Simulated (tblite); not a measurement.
Compound: C₅H₁₀N (doublet state).
Atom-mapped SMILES: `[CH2:1]/[CH:2]=[CH:3]/[N:4]([CH3:5])[CH3:6]` (hydrogens: H7, H8 on C1; H9 on C2; H10 on C3; H11, H12, H13 on C5; H14, H15, H16 on C6)
Bond orders are those of one Lewis drawing.

Computed with GFN2-xTB (tblite), gas phase: L-BFGS steps from a force-field or distance-geometry start until the largest atomic force falls under 0.01 eV/Å.

The end geometry, which sets the zero of energy:
```
atom  x, y, z in Å
C1      2.8905   -0.1444    0.1565
C2      1.5600   -0.4557    0.2056
C3      0.5487    0.4699    0.0127
N4     -0.8017    0.2447    0.1263
C5     -1.3017   -1.0916    0.3161
C6     -1.7078    1.1506   -0.5303
H7      3.6465   -0.8936    0.2975
H8      3.2217    0.8620   -0.0283
H9      1.2947   -1.4871    0.3937
H10     0.8139    1.4953   -0.1972
H11    -1.2005   -1.7082   -0.5867
H12    -2.3576   -1.0402    0.5814
H13    -0.7637   -1.5727    1.1314
H14    -1.9180    0.8452   -1.5642
H15    -2.6523    1.1839    0.0167
H16    -1.2802    2.1510   -0.5472
```

**Question.** These geometries come from the run, each turned onto the end geometry. Order them by energy, lowest first.
A.
```
atom  x, y, z in Å
C1      2.8858   -0.1535    0.1379
C2      1.5555   -0.4523    0.2345
C3      0.5488    0.4740    0.0217
N4     -0.8008    0.2448    0.1192
C5     -1.2864   -1.1010    0.2836
C6     -1.7179    1.1640   -0.5029
H7      3.6412   -0.8961    0.3102
H8      3.2181    0.8339   -0.1289
H9      1.2865   -1.4689    0.4843
H10     0.8195    1.4949   -0.1972
H11    -1.0473   -1.7385   -0.5781
H12    -2.3687   -1.0768    0.4031
H13    -0.8486   -1.5445    1.1789
H14    -1.9961    0.8451   -1.5170
H15    -2.6291    1.2309    0.0972
H16    -1.2679    2.1530   -0.5625
```
B.
```
atom  x, y, z in Å
C1      2.9495   -0.1101    0.1560
C2      1.6184   -0.4624    0.2139
C3      0.5719    0.3969   -0.0826
N4     -0.7888    0.1656   -0.0533
C5     -1.3546   -1.1307    0.2535
C6     -1.7216    1.1935   -0.4545
H7      3.7186   -0.8215    0.4046
H8      3.2760    0.8800   -0.1312
H9      1.3762   -1.4763    0.5229
H10     0.8356    1.4056   -0.3789
H11    -1.0322   -1.8873   -0.4696
H12    -2.4459   -1.1012    0.2240
H13    -1.0673   -1.4580    1.2586
H14    -2.1010    0.9978   -1.4663
H15    -2.5740    1.2314    0.2320
H16    -1.2683    2.1857   -0.4452
```
C.
```
atom  x, y, z in Å
C1      2.8888   -0.1414    0.1446
C2      1.5592   -0.4539    0.2238
C3      0.5463    0.4681    0.0264
N4     -0.8051    0.2438    0.1416
C5     -1.3019   -1.0990    0.3039
C6     -1.7050    1.1558   -0.5168
H7      3.6484   -0.8882    0.2820
H8      3.2089    0.8625   -0.0735
H9      1.2985   -1.4806    0.4438
H10     0.8149    1.4897   -0.2016
H11    -1.1384   -1.7162   -0.5900
H12    -2.3728   -1.0594    0.5003
H13    -0.8145   -1.5746    1.1548
H14    -1.9381    0.8375   -1.5414
H15    -2.6393    1.2185    0.0440
H16    -1.2575    2.1464   -0.5580
```
D.
```
atom  x, y, z in Å
C1      2.9128   -0.1192    0.1601
C2      1.5881   -0.4655    0.2159
C3      0.5634    0.4148   -0.0910
N4     -0.7853    0.1775   -0.0212
C5     -1.3251   -1.1275    0.2546
C6     -1.7155    1.1835   -0.4530
H7      3.6841   -0.8269    0.4030
H8      3.2249    0.8703   -0.1312
H9      1.3487   -1.4805    0.5149
H10     0.8181    1.4249   -0.3824
H11    -0.9941   -1.8770   -0.4737
H12    -2.4114   -1.0606    0.2135
H13    -1.0289   -1.4632    1.2531
H14    -2.0982    0.9926   -1.4656
H15    -2.5657    1.2117    0.2345
H16    -1.2234    2.1542   -0.4477
```
E.
```
atom  x, y, z in Å
C1      2.8935   -0.1623    0.1517
C2      1.5571   -0.4412    0.2237
C3      0.5532    0.4740   -0.0426
N4     -0.7932    0.2365    0.0768
C5     -1.2728   -1.1098    0.2650
C6     -1.7358    1.1764   -0.4667
H7      3.6280   -0.9157    0.3642
H8      3.2513    0.8146   -0.1201
H9      1.2729   -1.4451    0.5065
H10     0.8177    1.4825   -0.3219
H11    -0.9336   -1.7804   -0.5336
H12    -2.3612   -1.1047    0.2732
H13    -0.9180   -1.5018    1.2204
H14    -2.0715    0.8888   -1.4719
H15    -2.6121    1.2333    0.1844
H16    -1.2830    2.1642   -0.5253
```

**Answer.** C (0.002 eV), A (0.006 eV), E (0.012 eV), D (0.034 eV), B (0.075 eV).

In the order of the answer:

| step | E above end (eV) | largest force (eV/Å) | rms force component (eV/Å) | rms distance from end (Å) | rms bond change (Å) | bond most changed (Å) |
| --- | --- | --- | --- | --- | --- | --- |
| 64 | 0.002 | 0.04 | 0.016 | 0.039 | 0.001 | N4–C5 +0.002 |
| 51 | 0.006 | 0.04 | 0.015 | 0.083 | 0.001 | C5–H13 +0.002 |
| 37 | 0.012 | 0.03 | 0.010 | 0.147 | 0.001 | C5–H13 +0.003 |
| 10 | 0.034 | 0.13 | 0.040 | 0.192 | 0.002 | C5–H13 +0.005 |
| 3 | 0.075 | 0.34 | 0.111 | 0.201 | 0.005 | C1–C2 +0.011 |

What follows is the cost of the whole relaxation. On one thread, Arm Neoverse V1 (aarch64), shared host with 32 logical CPUs at a one-minute load of 25, this took 0.4 s wall.
